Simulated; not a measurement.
Job for the program: R-B97M-V/def2-TZVPPD on H4O2 (a complex). Files ending in .json are basis or fitting sets from the Basis Set Exchange.

Input:
```yaml
crystal:
  periodic: [false, false, false]
  atoms:
    - {symbol: O, position_ang: [-0.09233564, 0.24595125, 0.60454593]}
    - {symbol: H, position_ang: [0.77791662, 0.27314134, 0.19175156]}
    - {symbol: H, position_ang: [-0.55068712, -0.49808502, 0.19858741]}
    - {symbol: O, position_ang: [0.26953582, -0.36821285, 3.41192598]}
    - {symbol: H, position_ang: [0.10934070, -0.09215808, 2.49523594]}
    - {symbol: H, position_ang: [-0.12613021, 0.31725823, 3.95809534]}
basis:
  gaussian:
    orbitals: def2-TZVPPD.json
hamiltonian:
  xc: {name: B97M-V}
scf: {lower_state_search: off}
```

The head of its log:

```
WARN dft: RAYON_NUM_THREADS=2 ignored (pool sized by the plan → 2); use --threads N
Functional definition: B97M-V
these checks for a lower state are left out or cut short: stability, starts, cluster_reference, orbital_swaps, neighbouring_geometries, increment
integrals: 0.04 GiB planned
604 factors; their error is unknown
mean field: 0.45 GiB planned
mean field evaluation 1: about -4151.5450 eV, gradient 7.4e1 eV
mean field evaluation 2: about -4126.9448 eV, gradient 1.3e2 eV
```

**Question.** Predict the final total energy.

**Answer.** -152.8861 hartree.
